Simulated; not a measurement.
System: rock-salt YN. Method: dielectric-dependent PBE hybrid (plane waves, PAW).

Run with plane-wave cutoff 460 eV, 10×10×10 k mesh, Fermi–Dirac smearing 0.01 eV, scalar-relativistic PAW data made under PBE.

The cell has the measured lattice: a = 4.8770 Å, b = 4.8770 Å, c = 4.8770 Å, α = 90.00°, β = 90.00°, γ = 90.00°.

Question: Give the computed band gap, smallest direct gap on the k points sampled and direct gap at Γ.

Answer: 
- band gap: 0.61 eV (on the SCF k mesh)
- smallest direct gap on the k points sampled: 1.02 eV
- direct gap at Γ: 3.71 eV

Note: cell and atoms aren't relaxed at this level (pressure 2.2 GPa).

Spin–orbit coupling is not included.

Static lattice: no zero-point or thermal effects.

Computing time: about 2.3 core-minutes (a rough figure).
